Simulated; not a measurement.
Chalcopyrite AgInS2 was calculated with PBE-D3(BJ) (PAW).

Settings: plane-wave cutoff 520 eV, 8×8×8 k mesh, Fermi–Dirac smearing 0.01 eV, no spin polarisation, scalar-relativistic PAW data made under PBE.

Computed at the level's own relaxed cell.

**Question.** Give the computed lattice parameter a and lattice parameter c.

**Answer.** 
- lattice parameter a = 5.855 Å
- lattice parameter c = 11.325 Å

Note: the relaxation could not lower the start's symmetry, so the cell can be a saddle point above a distorted one.

Spin–orbit coupling is not included.

Computing time: very roughly 4 core-minutes.
